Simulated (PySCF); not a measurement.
C2H6N, doublet, geometry from GFN2-xTB. Base run: PySCF with HF/6-31G**.

Geometry (Å):
```xyz
9

C      0.1294    -0.1137     1.2018
N     -0.3995     0.3894     0.0043
C      0.1047    -0.1123    -1.2043
H      0.9354    -0.8530     1.0789
H      0.4938     0.7263     1.8063
H     -0.6848    -0.5611     1.7867
H      0.9130    -0.8518    -1.0989
H      0.4566     0.7284    -1.8152
H     -0.7214    -0.5591    -1.7729
```
Charge 0, spin multiplicity 2.
Orbitals are unrestricted.
All else is at PySCF's defaults.
Base energy -133.63113 Eh.

The base run was repeated with changes; each row names its change, and settings that it needs were set with it.

```csv
change,ΔE vs base (eV),<S^2>,SCF cycles,outcome
base,0.00,0.762,12,converged
charge = 0; multiplicity = 4; reference = restricted open-shell,8.85,3.750,14,converged
charge = 1; multiplicity = 3,8.19,2.023,11,converged
charge = 1; multiplicity = 3; reference = restricted open-shell,8.43,2.000,10,converged
charge = 0; multiplicity = 6,-,-,50,not converged
charge = 2; multiplicity = 2; reference = restricted open-shell,26.71,0.750,12,converged
charge = -1; multiplicity = 1,2.27,0.000,9,converged
charge = 2; multiplicity = 2,26.54,0.799,15,converged
charge = 0; multiplicity = 4,8.58,3.776,16,converged
charge = 1; multiplicity = 1,8.88,0.000,12,converged
reference = restricted open-shell,0.15,0.750,9,converged
```

Open shells are given as the SCF converged; they aren't shown to be the lowest states, and a large step between rows can be another state.

All states are at the same geometry, so the differences are vertical. Another spin state of an ion may lie lower. Anions depend strongly on diffuse functions, and one that lies above the neutral species isn't bound at this level. A row whose <S^2> is well above S(S+1) is a mixture of spin states.
